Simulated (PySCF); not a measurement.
Identify the unknown among the candidates.

All candidates are C8H6N2.

- UV, first state: lowest singlet excitation: 6.38 eV (194 nm, f = 0.087) [TDDFT CAM-B3LYP/def2-SVPD]
- Couplings: largest of the computed one-bond spin–spin couplings (means over like bonds): 13C–1H +184.8, 13C–1H +180.3, 13C–1H +178.3, 13C–1H +174.7, 13C–1H +141.4, 13C–1H +141.3 Hz [B3LYP/pcJ-1, spin–dipole term left out]
- NMR, other nuclei: isotropic shieldings of nuclei other than C and H, by class: -48 (1 N), -47 (1 N) ppm [GIAO CAM-B3LYP/pcSseg-1]
- Rotational structure: rotational constants A, B, C: 1.691, 1.582, 0.984 GHz [PBE0-D3(BJ)/def2-SVP]
- Polarisability: 92.1 au [CAM-B3LYP/def2-SVPD]
- 13C NMR: chemical shifts (computed TMS as zero) by class: 144.0 (1 C), 142.5 (1 C), 125.1 (1 C), 123.4 (1 C), 41.9 (1 C), 33.8 (1 C), 31.7 (1 C), 23.4 (1 C) ppm [GIAO CAM-B3LYP/pcSseg-1]
- Triplet: lowest triplet excitation (Tamm–Dancoff): 4.12 eV [TDA CAM-B3LYP/def2-SVPD]

Gas-phase values; electronic properties from PySCF, density fitting. Levels stand in brackets. Isolated species at its PBE0-D3(BJ)/def2-SVP geometry, gas phase. NMR classes are plain means over equivalent atoms (diastereotopic ones count apart unless rotation or inversion swaps them), as if these changed places fast.

Question: Which candidate is it?
A. `N#C[C@@]12CC=C[C@]1(C#N)C2`
B. `c1cnc2ncccc2c1`
C. `c1ccc2cnncc2c1`

Answer: A. It is `N#C[C@@]12CC=C[C@]1(C#N)C2`. Numbering: `[N:1]#[C:2][C@@:3]12[CH2:4][CH:5]=[CH:6][C@:7]1([C:8]#[N:9])[CH2:10]2`. Its formula, C8H6N2, gives 7 degrees of unsaturation: 2 rings and 5 π bonds in the structure found. 8 carbons fall into 8 classes; from least to most shielded: alkene CH carbon [C6] (144.0 ppm), alkene CH carbon [C5] (142.5 ppm), nitrile carbon [C2] (125.1 ppm), nitrile carbon [C8] (123.4 ppm), allylic carbon [C4] (41.9 ppm), three-membered-ring carbon [C10] (33.8 ppm), sp3 carbon at a ring junction [C7] (31.7 ppm), sp3 carbon at a ring junction [C3] (23.4 ppm). The other shieldings belong to: -48 ppm, nitrile nitrogen [N9]; -47 ppm, nitrile nitrogen [N1]. The couplings run between: +184.8 Hz, alkene CH carbon [C6] and its hydrogen; +180.3 Hz, three-membered-ring carbon [C10] and its hydrogen; +178.3 Hz, alkene CH carbon [C5] and its hydrogen; +174.7 Hz, three-membered-ring carbon [C10] and its hydrogen; +141.4 Hz, allylic carbon [C4] and its hydrogen; +141.3 Hz, allylic carbon [C4] and its hydrogen. By its constants the optimised geometry is an asymmetric top.

The others, at the same levels:
- `c1ccc2cnncc2c1` fails: its computed lowest singlet excitation is 3.77 eV (329 nm, f = 0.000) (against 6.38 eV), lowest triplet excitation (Tamm–Dancoff) is 3.30 eV (against 4.12 eV) and static isotropic polarisability is 103.3 au (against 92.1 au).
- `c1cnc2ncccc2c1` fails: its computed lowest singlet excitation is 4.11 eV (302 nm, f = 0.000) (against 6.38 eV), lowest triplet excitation (Tamm–Dancoff) is 3.40 eV (against 4.12 eV) and static isotropic polarisability is 105.2 au (against 92.1 au).

Wall times with 16 atoms in the input: CAM-B3LYP/pcSseg-1 NMR shielding, 30 s; B3LYP/pcJ-1 indirect spin-spin coupling, 49 s; PBE0-D3(BJ)/def2-SVP geometry optimisation, 54 s; TDDFT CAM-B3LYP/def2-SVPD (3 runs), 2.6 to 6.3 min each. They ran on one thread (processor not recorded). Each time covers all that its run computed.
